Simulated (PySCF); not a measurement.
Gas-phase reaction: 2 C2HF3 + C4H10 (n-butane) → 2 CHF3 + 2 C3H5 (allyl)

Method: PySCF energies plus ideal-gas RRHO corrections (1 bar). † marks an energy on the PBE0/def2-TZVP geometry and frequencies; other levels use their own. CCSD(T) freezes the core. 6-31G* has spherical d functions here. Open shells (unrestricted): C3H5 (allyl) (multiplicity 2); the rest are closed-shell singlets. B3LYP is the form with VWN-RPA correlation. CCSD(T) isn't extrapolated to the basis-set limit. Warning, spin contamination: C3H5 (allyl) (CCSD(T)/def2-SVP†).

CCSD(T)/def2-SVP† gives ΔH°(298 K) = 58 kJ.

What do B3LYP/6-31G*, ωB97X-V/def2-TZVP†, PBE/def2-TZVP† give?

B3LYP/6-31G*: 66 kJ; ωB97X-V/def2-TZVP†: 77 kJ; PBE/def2-TZVP†: 77 kJ. For scale, ΔH°(298 K) is 58 kJ at this level, 77 kJ at ωB97M-V/def2-TZVP†, and runs from -121 to 289 kJ over the 18 levels computed.
